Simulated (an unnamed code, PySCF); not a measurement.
Gas-phase enthalpy of formation at 298 K, by the atomisation route, of C=C(F)F (SMILES; C2H2F2, 1,1-difluoroethene). Structures are relaxed separately at B3LYP-D3(BJ)/def2-TZVP in the unnamed code. Valence correlation only, unless marked. UHF or UKS for open shells. Spin-orbit coupling is left out. Non-relativistic. CBS marks a two-point X^-3 extrapolation of the correlation energy; Hartree-Fock from the larger set. The bracket is a focal-point correction in the basis named. Thermal terms are rigid-rotor harmonic-oscillator values from B3LYP-D3(BJ) frequencies (PySCF) at 298.15 K and 1 atm. 1 Eh = 627.5095 kcal/mol.

```
species  count  E, RI-MP2/CBS(aug-cc-pVTZ,aug-cc-pVQZ)+[CCSD(T)-MP2]/aug-cc-pVTZ (unnamed code) (Eh)  E, PBE/def2-TZVPD (unnamed code) (Eh)  measured ΔHf at 0 K (kcal/mol)  H(298) - H(0) of the element (kcal/mol)
-------  -----  ------------------------------------------------------------------------------  -------------------------------  ------------------------------  ---------------------------------------
C=C(F)F      1                                                                      -276.85037                       -276.90456                               -                                        -
C atom       2                                                                       -37.79159                        -37.79605                          169.98                                     0.25
F atom       2                                                                       -99.66721                        -99.67049                           18.47                                     1.05
H atom       2                                                                        -0.49995                         -0.49962                           51.63                                     1.01
```

Molecule: zero-point energy 22.96, H(298) - H(0) 2.93 kcal/mol. The route leaves out scalar relativity and anharmonic zero-point terms, the atoms' spin-orbit terms, and in the frozen-core level the core correlation. Atomic data: G2/97 table in ASE.

**Question.** Work out De, D0 and ΔHf at 0 and 298 K at both levels.

**Answer.** 
The atoms' values sum to 480.16 (0 K) and 4.62 (thermal), in kcal/mol.
- RI-MP2/CBS(aug-cc-pVTZ,aug-cc-pVQZ)+[CCSD(T)-MP2]/aug-cc-pVTZ: De = 585.38; D0 = 585.38 - 22.96 = 562.42; ΔHf(0 K) = 480.16 - 562.42 = -82.26; ΔHf(298 K) = -82.26 + 2.93 - 4.62 = -83.95.
- PBE/def2-TZVPD: De = 610.09; D0 = 610.09 - 22.96 = 587.13; ΔHf(0 K) = 480.16 - 587.13 = -106.97; ΔHf(298 K) = -106.97 + 2.93 - 4.62 = -108.66.
